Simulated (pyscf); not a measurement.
Thermochemistry of product channels of HO–SiH₃ + F–CH•–F on the doublet surface, in kcal/mol, from ωB97M-D3(BJ)/def2-TZVP energies (ideal gas, 1 atm, RRHO with modes under 100 cm⁻¹ raised to 100, one conformer, R ln 2 for chiral ones without a mode under 150 cm⁻¹). Structures and frequencies: ωB97X-D3(BJ)/def2-SVP in PySCF.

```
products               ΔE  ΔH(298 K)  ΔG(298 K)  ΔG(1200 K)
-------------------  ----  ---------  ---------  ----------
F–CH(F)–O–SiH₃ + H•  +8.7       +6.3      +11.3         ___
F–CH(F)–SiH₃ + OH•    ___      +42.6      +44.7       +49.6
•O–SiH₃ + F–CH₂–F     ___      +15.7      +16.5       +20.0
```

### Question
Complete the blanks.

### Answer

- F–CH(F)–O–SiH₃ + H•, ΔG(1200 K): +24.1
- F–CH(F)–SiH₃ + OH•, ΔE: +43.4
- •O–SiH₃ + F–CH₂–F, ΔE: +15.1

These are energies of the channels, which say nothing of barriers. •O–SiH₃ lies 24.9 kcal/mol over its isomer HO–SiH₂• (electronic energy, ωB97M-D3(BJ)). Left out: orbital degeneracy and the spin-orbit lowering of OH. The orbital near-degeneracy of the XH₃O or XH₃S radical is left out.
